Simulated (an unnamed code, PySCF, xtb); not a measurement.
Bonds broken one at a time in the series formyl-X. All species are isolated molecules in the gas phase. One relaxed conformer stands for each flexible species; it need not be the lowest. Strings in code marks are SMILES.

Quantity: homolytic bond dissociation enthalpy at 298 K (no spin–orbit term), in eV. The restricted reference of `O=CC=O` is unstable towards unrestricted orbitals. Thermal and zero-point terms are GFN2-xTB rigid-rotor harmonic values (xtb).

Level 1: frozen-core CCSD(T)/cc-pVTZ // PBE0-D3(BJ)/def2-TZVP (unnamed code)
Level 2: PBE-D3(BJ)/def2-TZVP // PBE0-D3(BJ)/def2-TZVP (PySCF)
Level 3: B3LYP/6-311+G** // PBE0-D3(BJ)/def2-TZVP (PySCF)
Level 4: PBE/6-31G* // PBE0-D3(BJ)/def2-TZVP (PySCF)

| species | level 2 | level 3 | level 4 |
|---|---|---|---|
| C–C bond of `CC(C)C=O` (C–C–C–O torsion 119°), giving `C[CH]C=O` (C–C–C–O torsion 180°) and `[CH3]` | 3.24 | 2.96 | 3.30 |
| N–C bond of `NC=O`, giving `[CH]=O` and `[NH2]` | 4.50 | 4.19 | 4.58 |
| S–C bond of `CSC=O` (C–S–C–O torsion 0°), giving `C[S]` and `[CH]=O` | 3.46 | 2.97 | 3.41 |
| C–C bond of `CC=O`, giving `[CH3]` and `[CH]=O` | 3.68 | 3.45 | 3.81 |
| C–N bond of `CN(C)C=O` (C–N–C–O torsion 0°), giving `C[N]C=O` (C–N–C–O torsion 35°) and `[CH3]` | 3.94 | 3.63 | 3.98 |
| O–C bond of `COC=O` (C–O–C–O torsion 0°), giving `C[O]` and `[CH]=O` | 4.25 | 3.93 | 4.39 |
| C–C bond of `CC(C)C=O` (C–C–C–O torsion 119°), giving `C[CH]C` and `[CH]=O` | 3.39 | 3.15 | 3.47 |
| C–O bond of `O=CO` (O–C–O–H torsion 0°), giving `[CH]=O` and `[OH]` | 4.94 | 4.52 | 5.10 |
| C–C bond of `CCC=O` (C–C–C–O torsion 126°), giving `[CH2]C=O` and `[CH3]` | 3.48 | 3.20 | 3.57 |
| C–S bond of `CSC=O` (C–S–C–O torsion 0°), giving `O=C[S]` and `[CH3]` | 3.46 | 3.03 | 3.45 |
| C–C bond of `CCC=O` (C–C–C–O torsion 126°), giving `[CH2]C` and `[CH]=O` | 3.52 | 3.29 | 3.63 |
| C–C bond of `O=CC=O` (O–C–C–O torsion 180°), giving `[CH]=O` and `[CH]=O` | 3.03 | 2.85 | 3.19 |

Question: What does level 1 give for each?

Answer: 
- C–C bond of `CC(C)C=O` (C–C–C–O torsion 119°), giving `C[CH]C=O` (C–C–C–O torsion 180°) and `[CH3]`: 3.40
- N–C bond of `NC=O`, giving `[CH]=O` and `[NH2]`: 4.22
- S–C bond of `CSC=O` (C–S–C–O torsion 0°), giving `C[S]` and `[CH]=O`: 3.16
- C–C bond of `CC=O`, giving `[CH3]` and `[CH]=O`: 3.60
- C–N bond of `CN(C)C=O` (C–N–C–O torsion 0°), giving `C[N]C=O` (C–N–C–O torsion 35°) and `[CH3]`: 3.93
- O–C bond of `COC=O` (C–O–C–O torsion 0°), giving `C[O]` and `[CH]=O`: 4.28
- C–C bond of `CC(C)C=O` (C–C–C–O torsion 119°), giving `C[CH]C` and `[CH]=O`: 3.50
- C–O bond of `O=CO` (O–C–O–H torsion 0°), giving `[CH]=O` and `[OH]`: 4.69
- C–C bond of `CCC=O` (C–C–C–O torsion 126°), giving `[CH2]C=O` and `[CH3]`: 3.51
- C–S bond of `CSC=O` (C–S–C–O torsion 0°), giving `O=C[S]` and `[CH3]`: 3.27
- C–C bond of `CCC=O` (C–C–C–O torsion 126°), giving `[CH2]C` and `[CH]=O`: 3.54
- C–C bond of `O=CC=O` (O–C–C–O torsion 180°), giving `[CH]=O` and `[CH]=O`: 3.06
